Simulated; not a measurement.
**CAM-B3LYP/STO-3G run of BNH6 (SMILES [BH3-][NH3+])**

Aim: the vertical singlet–triplet gap of BNH6 at CAM-B3LYP/STO-3G, from 2 runs. 

The calculation is run with an electronic-structure code.

48 further runs of the same task are left out: 2 that didn't finish, 46 set aside as unsound or not needed.

### 1 The structure to begin with

The species is BNH6 (8 atoms), meant as a singlet with charge 0. SMILES: `[BH3-][NH3+]`. Geometry: relaxed at PBE0-D4/def2-TZVP.

Bond lengths: B1–N2 1.639 Å, B1–H3 1.212 Å, B1–H4 1.212 Å, B1–H5 1.212 Å, N2–H6 1.015 Å, N2–H7 1.015 Å, N2–H8 1.015 Å. Some angles: B1–N2–H6 110.9°, B1–N2–H7 110.9°, B1–N2–H8 110.9°, N2–B1–H3 105.3°, N2–B1–H4 105.3°, N2–B1–H5 105.3°, H6–N2–H7 108.0°, H6–N2–H8 108.0°, H7–N2–H8 108.0°, H3–B1–H4 113.3°.

### 2 The energy at CAM-B3LYP/STO-3G

Input file run.yaml:

```yaml
crystal:
  periodic: [false, false, false]
  atoms:
    - {symbol: B, position_ang: [-0.191300, 0.250800, -0.775400]}
    - {symbol: "N", position_ang: [0.206500, -0.255100, 0.731700]}
    - {symbol: H, position_ang: [-0.078200, -0.728400, -1.481000]}
    - {symbol: H, position_ang: [-1.332600, 0.649700, -0.687200]}
    - {symbol: H, position_ang: [0.604400, 1.126600, -1.038400]}
    - {symbol: H, position_ang: [0.140800, 0.507000, 1.398700]}
    - {symbol: H, position_ang: [1.156600, -0.611300, 0.755300]}
    - {symbol: H, position_ang: [-0.414000, -0.996500, 1.040500]}
basis:
  gaussian:
    orbitals: STO-3G
hamiltonian:
  xc: {name: CAM-B3LYP}
accuracy: high
```

Started as:

```sh
$ dft run run.yaml --threads 1 --pin off --max-ram 2610MiB --events-out events.jsonl --progress --plain --runs-dir runs
```

Standard output:

```text
Warning: RAYON_NUM_THREADS=1 ignored (pool sized by the plan → 1); use --threads N
Functional definition: CAM-B3LYP
  name "CAM-B3LYP"
  parameter alpha = 0.19
  parameter beta = 0.46
  parameter omega = 0.33/bohr
  parameter ac = 0.81
  exchange = (1 - alpha - beta)*b88_x + beta*b88_x_sr(omega) + alpha*exact_x + beta*exact_x_lr(omega)
  correlation = (1 - ac)*vwn5_c + ac*lyp_c
276 factors; integrals over basis functions are off by at most 8.0e-9 eV
173 factors; integrals over basis functions are off by at most 7.4e-10 eV
mean field evaluation 1: about -2233.7705 eV, gradient 1.1e1 eV
mean field evaluation 2: about -2234.2435 eV, gradient 4.5e0 eV
mean field evaluation 4: about -2234.2976 eV, gradient 3.4e-2 eV
mean field evaluation 8: about -2234.2545 eV, gradient 7.9e-3 eV
mean field evaluation 16: about -2234.2545 eV, gradient 1.2e-8 eV
mean field -2234.25450115 eV, -82.1073384852 hartree, gradient 1.2e-8 eV, S^2 0.000000; 0 other end points of the search recorded, 0 dependent functions left out
reference -2234.25451491 eV, -82.1073389910 hartree; 9, 9 occupied and 7, 7 virtual orbitals, 276 factors
Total energy: -2234.25451491 eV, -82.1073389910 hartree
```

It took 1.5 s on 1 thread of Arm Neoverse V1, shared host; peak memory 0.097 GiB.

### 3 The triplet, same level

run.yaml: that of step 2 with these lines changed.

```diff
@@ -4,3 +4,3 @@
     - {symbol: B, position_ang: [-0.191300, 0.250800, -0.775400]}
-    - {symbol: "N", position_ang: [0.206500, -0.255100, 0.731700]}
+    - {symbol: N, position_ang: [0.206500, -0.255100, 0.731700]}
     - {symbol: H, position_ang: [-0.078200, -0.728400, -1.481000]}
@@ -14,2 +14,5 @@
     orbitals: STO-3G
+magnetization:
+  spin_polarized: true
+  initial_magnetization: 2
 hamiltonian:
```

Started as:

```sh
$ dft run run.yaml --threads 1 --pin off --max-ram 2610MiB --events-out events.jsonl --progress --plain --runs-dir runs
```

Standard output, cut to the lines that bear on the results:

```text
Warning: RAYON_NUM_THREADS=1 ignored (pool sized by the plan → 1); use --threads N
[... 2 set-up lines as earlier in the session ...]
[...]
276 factors; integrals over basis functions are off by at most 8.0e-9 eV
173 factors; integrals over basis functions are off by at most 7.4e-10 eV
[...]
mean field -2221.15411576 eV, -81.6259082020 hartree, gradient 2.8e-8 eV, S^2 2.003578; 8 other end points of the search recorded, 0 dependent functions left out
reference -2221.15412899 eV, -81.6259086881 hartree; 10, 8 occupied and 6, 8 virtual orbitals, 276 factors
Total energy: -2221.15412899 eV, -81.6259086881 hartree
```

It took 8.1 s on 1 thread of Arm Neoverse V1, shared host; peak memory 0.13 GiB.

### 4 Outcome

At CAM-B3LYP/STO-3G:

| quantity | value |
| --- | --- |
| singlet: total energy | -82.10734 Eh |
| triplet: total energy | -81.62591 Eh |
| triplet: ⟨S²⟩ | 2.004 |
| vertical energy of the triplet above the singlet | 13.100 eV |

In words: At this shape the triplet lies 13.10 eV (302 kcal/mol) above the singlet. In a minimal basis such a difference can be off by several eV, whatever the method.
